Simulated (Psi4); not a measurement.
# C4H8O (butyraldehyde): HF/STO-3G

Aim: the energy change on altering one bond length of C4H8O (butyraldehyde) at HF/STO-3G, from 2 runs. 

The calculation is run with Psi4 1.11.

### Step 1. The molecule

The species is C4H8O (13 atoms), meant as a singlet with charge 0. SMILES: `CCCC=O`. Geometry: relaxed at PBE0-D4/def2-TZVP. This is one conformer, not always the lowest.

Bond lengths: C1–C2 1.520 Å, C2–C3 1.518 Å, C3–C4 1.499 Å, C4–O5 1.201 Å, C1–H6 1.092 Å, C1–H7 1.094 Å, C1–H8 1.091 Å, C2–H9 1.094 Å, C2–H10 1.094 Å, C3–H11 1.099 Å, C3–H12 1.099 Å, C4–H13 1.113 Å. Some angles: C1–C2–C3 113.0°, C2–C3–C4 115.1°, C3–C4–O5 125.2°, C1–C2–H9 109.7°, C1–C2–H10 109.6°, C3–C2–H9 108.7°, C3–C2–H10 108.7°, C2–C1–H6 111.1°, C2–C1–H7 111.1°, C2–C1–H8 111.1°.

### Step 2. Energy and gradient at HF/STO-3G

The input, c4h8o_ase.py:

```python
import numpy as np
from ase.calculators.psi4 import Psi4
from ase import Atoms

atoms = Atoms(['C', 'C', 'C', 'C', 'O', 'H', 'H', 'H', 'H', 'H', 'H', 'H', 'H'], positions=[
    [-1.358800, 0.247600, 0.768800],
    [0.157400, 0.343500, 0.817500],
    [0.841700, -0.545800, -0.204400],
    [0.730100, -0.083300, -1.626300],
    [0.239700, 0.954200, -1.979300],
    [-1.817000, 0.888100, 1.525300],
    [-1.694400, -0.776900, 0.955600],
    [-1.740200, 0.557700, -0.205500],
    [0.513100, 0.070500, 1.815300],
    [0.465500, 1.378500, 0.645000],
    [0.464500, -1.576800, -0.164500],
    [1.919000, -0.637400, -0.005700],
    [1.164600, -0.781200, -2.376600],
])
calc = Psi4(atoms=atoms, method='hf', basis='STO-3G', memory='1600MB', num_threads=1, charge=0, multiplicity=1, label='calc', reference='rhf')
calc.psi4.set_options({'puream': True, 'e_convergence': 1e-09, 'd_convergence': 1e-08, 'scf_type': 'pk'})
atoms.calc = calc

forces = atoms.get_forces()
print(f'energy: {atoms.get_potential_energy():.6f} eV')
print('forces / eV A^-1')
print(np.round(forces, 5))
```

The run is started by

```bash
$ python c4h8o_ase.py
```

calc.dat:

```text
[...]
  Running in c1 symmetry.
[...]
  Nuclear repulsion =  176.442068377015090
[...]
  Multiplicity = 1
[...]
  Nalpha       = 20
  Nbeta        = 20
[...]
    Number of basis functions: 33
[...]
   @RHF iter   1:  -227.97070373903117   -3.85281e+00   1.29189e-02 DIIS/ADIIS
[...]
   @RHF iter  12:  -228.10209932104897   -1.64846e-12   3.06009e-09 DIIS
[...]
    Orbital Energies [Eh]
    ---------------------
    Doubly Occupied:
       1A    -20.286254     2A    -11.119361     3A    -11.055435
       4A    -11.050870     5A    -11.036092     6A     -1.336922
       7A     -1.035609     8A     -0.927277     9A     -0.806781
      10A     -0.710078    11A     -0.636700    12A     -0.592813
      13A     -0.557369    14A     -0.540940    15A     -0.512118
      16A     -0.466400    17A     -0.456176    18A     -0.443196
      19A     -0.408963    20A     -0.329079
[...]
  @RHF Final Energy:  -228.10209932104897
   => Energetics <=
    Nuclear Repulsion Energy =            176.4420683770150902
    One-Electron Energy =                -660.4714701585774037
    Two-Electron Energy =                 255.9273024605133742
    Total Energy =                       -228.1020993210489678
[...]
 Multipole Moments:
 ------------------------------------------------------------------------------------
     Multipole            Electronic (a.u.)      Nuclear  (a.u.)        Total (a.u.)
 ------------------------------------------------------------------------------------
 L = 1.  Multiply by 2.5417464519 to convert [e a0] to [Debye]
 Dipole X            :          1.7221751           -1.4645418            0.2576333
 Dipole Y            :          1.7206965           -2.2679746           -0.5472781
 Dipole Z            :         -5.0951591            5.4153638            0.3202047
 Magnitude           :                                                    0.6844116
[...]
  -Total Gradient:
     Atom            X                  Y                   Z
    ------   -----------------  -----------------  -----------------
       1        0.024469854398     0.002663139768    -0.000592512956
       2       -0.012218817808    -0.015486442624    -0.016543101448
       3       -0.023258385713     0.038420856515    -0.011232992829
       4       -0.011442523615     0.021226424026     0.025989029759
       5        0.016769868389    -0.034817904286     0.011173579638
       6       -0.003513831735     0.002518130837     0.003495472630
       7       -0.002809467628    -0.006134572447     0.001612029742
       8       -0.002208912958     0.001631134328    -0.004147560678
       9        0.002653187365    -0.000661941614     0.004165645482
      10        0.001966472367     0.003976619528    -0.000777487218
      11        0.000552290012    -0.008302327350    -0.002736688778
      12        0.007646952300    -0.003715076233    -0.003814867995
[...]
```

Standard output:

```text
energy: -6206.974278 eV
forces / eV A^-1
[[-1.25829 -0.13694  0.03047]
 [ 0.62832  0.79634  0.85068]
 [ 1.19599 -1.97568  0.57762]
 [ 0.5884  -1.09151 -1.33641]
 [-0.86234  1.79041 -0.57457]
 [ 0.18069 -0.12949 -0.17974]
 [ 0.14447  0.31545 -0.08289]
 [ 0.11359 -0.08388  0.21328]
 [-0.13643  0.03404 -0.21421]
 [-0.10112 -0.20449  0.03998]
 [-0.0284   0.42692  0.14073]
 [-0.39322  0.19104  0.19617]
 [-0.07165  0.06778  0.3389 ]]
```

Wall time 1.8 s (1 thread of Intel Xeon 6975P-C (Granite Rapids), shared host); peak memory 0.19 GiB.

### Step 3. The distorted shape, same level

The input, c4h8o.xyz:

```xyz
13
C4H8O
C     -1.057042     1.072393     0.736880
C      0.459158     1.168293     0.785580
C      1.143458     0.278993    -0.236320
C      1.031858     0.741493    -1.658220
O      0.541458     1.778993    -2.011220
H     -1.515242     1.712893     1.493380
H     -1.392642     0.047893     0.923680
H     -1.438442     1.382493    -0.237420
H      0.814858     0.895293     1.783380
H      0.767258     2.203293     0.613080
H      0.464500    -1.576800    -0.164500
H      2.220758     0.187393    -0.037620
H      1.466358     0.043593    -2.408520
```

The input, job.py:

```python
import psi4

psi4.set_memory(1600000000)
psi4.set_num_threads(1)
psi4.set_output_file('output.dat', False)

with open('c4h8o.xyz') as f:
    atoms = ''.join(f.readlines()[2:])
mol = psi4.geometry('0 1\n' + atoms + 'symmetry c1')

psi4.set_options({
    'puream': True,
    'e_convergence': 1e-09,
    'd_convergence': 1e-08,
    'scf_type': 'pk',
})

energy_value, wavefunction = psi4.gradient('scf/STO-3G', return_wfn=True)
psi4.oeprop(wavefunction, 'DIPOLE', 'LOWDIN_CHARGES', 'QUADRUPOLE', title='SCF')
print('gradient / Eh bohr^-1')
print(energy_value.np.round(6))
print(f'energy = {wavefunction.energy():.10f} Eh')
for k, v in sorted(psi4.core.scalar_variables().items()):
    print(f'{k:45s} {v:18.10f}')
```

The run is started by

```bash
$ python job.py
```

output.dat, shortened:

```text
[...]
  Running in c1 symmetry.
[...]
  Nuclear repulsion =  173.753094407340427
[...]
  Multiplicity = 1
[...]
  Nalpha       = 20
  Nbeta        = 20
[...]
    Number of basis functions: 33
[...]
   @RHF iter   1:  -227.74764138012836   -3.91225e+00   1.31944e-02 ADIIS/DIIS
[...]
   @RHF iter  13:  -227.88635796025258   -9.37916e-13   9.25003e-09 DIIS
[...]
    Orbital Energies [Eh]
    ---------------------
    Doubly Occupied:
       1A    -20.293815     2A    -11.125218     3A    -11.069275
       4A    -11.058739     5A    -11.038924     6A     -1.343028
       7A     -1.029978     8A     -0.916190     9A     -0.808971
      10A     -0.699054    11A     -0.628506    12A     -0.584746
      13A     -0.556145    14A     -0.533263    15A     -0.483591
      16A     -0.469472    17A     -0.460366    18A     -0.429840
      19A     -0.336968    20A     -0.288911
[...]
  @RHF Final Energy:  -227.88635796025258
   => Energetics <=
    Nuclear Repulsion Energy =            173.7530944073404271
    One-Electron Energy =                -654.9689018222035202
    Two-Electron Energy =                 253.3294494546105113
    Total Energy =                       -227.8863579602525817
[...]
  -Total Gradient:
     Atom            X                  Y                   Z
    ------   -----------------  -----------------  -----------------
       1        0.026464106947     0.000831750014    -0.001360372639
       2       -0.007149670726    -0.000142350259    -0.018593096134
       3        0.018040070425     0.120741880192    -0.011188170112
       4       -0.010635706661     0.042313556870     0.021621789766
       5        0.020655138747    -0.040011135063     0.010471846882
       6       -0.003522400521     0.002157425621     0.003436390593
       7       -0.003679521776    -0.005978802646     0.001763579538
       8       -0.002294329393     0.001610035864    -0.004058439291
       9        0.002454176636    -0.001418967721     0.003949044427
      10        0.000326881321     0.002594554515     0.001621613968
      11       -0.047048252745    -0.131241041149     0.004892888389
      12        0.006533210020     0.011401184607    -0.006053596094
[...]
```

On the terminal:

```text
gradient / Eh bohr^-1
[[ 0.026464  0.000832 -0.00136 ]
 [-0.00715  -0.000142 -0.018593]
 [ 0.01804   0.120742 -0.011188]
 [-0.010636  0.042314  0.021622]
 [ 0.020655 -0.040011  0.010472]
 [-0.003522  0.002157  0.003436]
 [-0.00368  -0.005979  0.001764]
 [-0.002294  0.00161  -0.004058]
 [ 0.002454 -0.001419  0.003949]
 [ 0.000327  0.002595  0.001622]
 [-0.047048 -0.131241  0.004893]
 [ 0.006533  0.011401 -0.006054]
 [-0.000144 -0.002858 -0.006503]]
energy = -227.8863579603 Eh
CURRENT ENERGY                                   -227.8863579603
CURRENT REFERENCE ENERGY                         -227.8863579603
DD SOLVATION ENERGY                                 0.0000000000
HF KINETIC ENERGY                                 226.1174060244
HF POTENTIAL ENERGY                              -454.0037639847
HF TOTAL ENERGY                                  -227.8863579603
HF VIRIAL RATIO                                     2.0078231569
NUCLEAR REPULSION ENERGY                          173.7530944073
ONE-ELECTRON ENERGY                              -654.9689018222
PCM POLARIZATION ENERGY                             0.0000000000
PE ENERGY                                           0.0000000000
SCF ITERATION ENERGY                             -227.8863579603
SCF ITERATIONS                                     13.0000000000
SCF TOTAL ENERGY                                 -227.8863579603
TWO-ELECTRON ENERGY                               253.3294494546
```

Run time: 1.5 s. Hardware: 1 thread of Intel Xeon 6975P-C (Granite Rapids), shared host; peak memory 0.18 GiB.

### Step 4. Summary of results

Level: HF/STO-3G.

```
                                                          quantity          value
                                         first shape: total energy  -228.10210 Eh
                                        first shape: dipole moment         1.74 D
                                          first shape: HOMO energy       -8.95 eV
                                          first shape: LUMO energy        8.21 eV
                                        first shape: HOMO–LUMO gap       17.16 eV
                             first shape: largest force on an atom     2.381 eV/Å
                                     distorted shape: total energy  -227.88636 Eh
                                    distorted shape: dipole moment         1.38 D
                                      distorted shape: HOMO energy       -7.86 eV
                                      distorted shape: LUMO energy        4.88 eV
                                    distorted shape: HOMO–LUMO gap       12.74 eV
                         distorted shape: largest force on an atom     7.174 eV/Å
energy change with the C3–H11 bond stretched from 1.099 to 1.977 Å       5.871 eV
```

With the C3–H11 bond stretched from 1.099 to 1.977 Å the energy rises by 5.87 eV (566 kJ/mol). The first shape isn't relaxed at this level, so the change isn't measured from a minimum. A restricted reference can't describe the breaking bond well at this length. The minimal basis adds a large error of its own. The largest force (first shape) is 2.38 eV/Å: the shape isn't a stationary point for this species at this level.
